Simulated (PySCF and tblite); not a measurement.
Results of a calculation; reference values are marked as such.
System: C₂H₄O₂, numbered as in [CH3:1][C:2](=[O:3])[OH:4].

Motion: rotation about the C2–O4 bond (torsion C1–C2–O4–H from 180° to 360°, rising). GFN2-xTB gives an electronic barrier of 13.3 kcal/mol and a reaction energy of 6.1 kcal/mol.

What does BHandHLYP/pcSseg-1 + D3(BJ), IEF-PCM cyclohexane give on GFN2-xTB geometries?

A barrier of 12.6 kcal/mol, 0.7 below the tight-binding barrier (from unrounded values), a reaction energy of 5.2 kcal/mol and, with GFN2-xTB thermal terms, ΔG‡(298 K) = 12.0 kcal/mol and k = 2×10⁴ s⁻¹ (2 equivalent paths).

Programs: tblite and PySCF.

Cost: the calculation behind this (8 atoms in its input) took 12 s (wall time) on one thread of Arm Neoverse V1, with a peak memory of 0.42 GiB. The host was shared, so the time is rough.
